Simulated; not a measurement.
Input file:

```yaml
crystal:
  periodic: [false, false, false]
  atoms:
    - {symbol: Al, position_ang: [0.058135, 0.092227, 1.881599]}
    - {symbol: As, position_ang: [0.016062, -0.047512, -0.695616]}
    - {symbol: H, position_ang: [-1.091638, 1.087023, 1.230058]}
    - {symbol: H, position_ang: [-0.486338, -1.297543, 2.448035]}
    - {symbol: H, position_ang: [0.248803, 1.377499, -1.155199]}
    - {symbol: H, position_ang: [-1.420944, -0.104175, -1.185263]}
basis:
  gaussian: {orbitals: cc-pVDZ}
total_charge: 1
magnetization: {spin_polarized: false, initial_magnetization: 3}
correlation: {method: ccsdt_q, electrons: outside_noble_gas}
```

```sh
$ dft run in.yaml --threads 1 --pin off --events-out ev --progress --plain --max-ram 2393MiB
```

Output:

```
1293 factors; integrals over basis functions are off by at most 1.9e-7 eV
mean field evaluation 1: about -67427.0278 eV, gradient 1.1e1 eV
mean field evaluation 2: about -67427.0658 eV, gradient 1.1e1 eV
mean field evaluation 4: about -67428.5354 eV, gradient 3.0e0 eV
mean field evaluation 8: about -67428.7502 eV, gradient 7.9e-1 eV
mean field evaluation 16: about -67428.8226 eV, gradient 6.6e-5 eV
mean field evaluation 32: about -67425.3114 eV, gradient 2.2e1 eV
mean field evaluation 64: about -67428.0328 eV, gradient 1.7e0 eV
mean field evaluation 96: about -67423.6860 eV, gradient 1.1e1 eV
mean field evaluation 128: about -67419.3487 eV, gradient 3.4e0 eV
mean field evaluation 160: about -67424.6951 eV, gradient 1.1e1 eV
mean field -67429.10384857 eV, -2477.9738613469 hartree, gradient 3.3e-6 eV, S^2 3.750000; 4 other end points of the search recorded, 0 dependent functions left out
...
determinant -67429.10384857 eV, -2477.9738613469 hartree, with singles and doubles -67434.12724173 eV, -2478.1584676406 hartree
determinant -67428.82263116 eV, -2477.9635267976 hartree, with singles and doubles -67434.06227375 eV, -2478.1560801114 hartree
determinant -67428.67522754 eV, -2477.9581098145 hartree, with singles and doubles -67434.17261427 eV, -2478.1601350505 hartree
determinant -67429.10384857 eV, -2477.9738613469 hartree, with singles and doubles -67434.15648254 eV, -2478.1595422203 hartree
determinant -67428.82263116 eV, -2477.9635267976 hartree, with singles and doubles -67434.13181624 eV, -2478.1586357506 hartree
determinant -67428.67522754 eV, -2477.9581098145 hartree, with singles and doubles -67434.18274374 eV, -2478.1605073017 hartree
...
19 core orbitals not correlated: weight in the atoms' cores, before any rotation towards them, 1.000 or more for the frozen orbitals, at most 0.000 for the correlated occupied ones
reference -67428.67522754 eV, -2477.9581098144 hartree; 7, 4 occupied and 39, 42 virtual orbitals, 1293 factors
second order -4.17910775 eV of doubles, -0.24147711 eV of singles
...
cycle  17  -5.70150158 eV  change    1.2e-5 eV  update   3.0e-5
cycle  18  -5.70150985 eV  change   -8.3e-6 eV  update   1.7e-5
cycle  19  -5.70152442 eV  change   -1.5e-5 eV  update   1.0e-5
cycle  20  -5.70152458 eV  change   -1.6e-7 eV  update   6.4e-6
cycle  21  -5.70152324 eV  change    1.3e-6 eV  update   4.6e-6
cycle  22  -5.70152336 eV  change   -1.1e-7 eV  update   3.6e-6
cycle  23  -5.70152548 eV  change   -2.1e-6 eV  update   2.9e-6
cycle  24  -5.70152879 eV  change   -3.3e-6 eV  update   2.2e-6
cycle  25  -5.70153030 eV  change   -1.5e-6 eV  update   1.4e-6
cycle  26  -5.70153051 eV  change   -2.1e-7 eV  update   9.2e-7
perturbative correction -0.00776009 eV, -0.0002851780 hartree
Total energy: -67434.38451814 eV, -2478.1679223742 hartree
```

The determinant lies 0.43 eV above the lowest one of its kind in the log. The T1 diagnostic is 0.054.

Ran on 1 thread of Arm Neoverse V2, shared host: 1.9 min wall, 0.73 GiB peak host memory.
